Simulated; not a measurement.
**How far each method lies from UCCSDT(Q) for As$_{2}$⁻, quartet**

Geometry: that of the As2⁻, doublet, kept fixed.

```xyz
2

As    0.0000    0.0000    0.0000
As    0.0000    0.0000    2.1764
```

Basis aug-cc-pVTZ. Only valence electrons are correlated (noble-gas cores and the filled d shells of p-block atoms frozen), which leaves 11 electrons in 90 orbitals. Prefix R: restricted or restricted open-shell reference; prefix U: unrestricted. Active spaces: valence = (11e, 8o) chosen from the atoms' valence shells. No spin–orbit coupling is included, and no scalar relativity. This anion state lies near or above the neutral species, so the extra electron is weakly bound or unbound and the energies hang on the diffuse functions.

Full CI isn't at hand for all of this; UCCSDT(Q) serves as the reference, and is uncertain by the last step of the cluster series or more. The frozen core follows each run's orbitals, which can shift R against U totals by a few meV for light atoms and by up to 0.1 eV past Ca.

* UHF ⟨S²⟩: 3.799
* T1 diagnostic (RCCSD): 0.0208
* largest doubles amplitude (RCCSD): 0.033
* T1 diagnostic (UCCSD): 0.0176

Q: From what is known of these methods and the diagnostics, rank them by the size of their error in total energy against UCCSDT(Q) in aug-cc-pVTZ, smallest first (an estimate: the text doesn't fix the numbers).
A. UCCSD
B. UCCSDT
C. UCCSD(T)
D. UHF
E. UMP2

A: B (0.81 mEh), C (2.13 mEh), A (15.14 mEh), E (42.44 mEh), D (256.40 mEh).

All errors are against UCCSDT(Q) in aug-cc-pVTZ. Within each family the higher level lies nearer, as is usual though not guaranteed.

Natural occupations of CASSCF (valence space) about the gap: 1.994 1.984 1.971 1.015 1.002 0.999 0.037; effectively unpaired electrons, Σ n²(2−n)², 3.01.

Time and hardware: 65 timed runs behind this (inputs of 2 atoms) needed 2.5 to 40 s of wall time each (median 7 s), on 1 to 2 threads of AMD EPYC 7R13, plus one NVIDIA H100 GPU for 50 of the runs. Among them: CCSD(T)/aug-cc-pVTZ (8 runs), 4 to 22 s each on 1 to 2 threads, plus one NVIDIA H100 GPU for 7 of the runs; CCSDT(Q)/aug-cc-pVTZ (8 runs), 4.3 to 39 s each on one NVIDIA H100 GPU, with 2 threads. Each time covers all that its run computed. The hosts and some GPUs were shared with other jobs. The program was a development build.
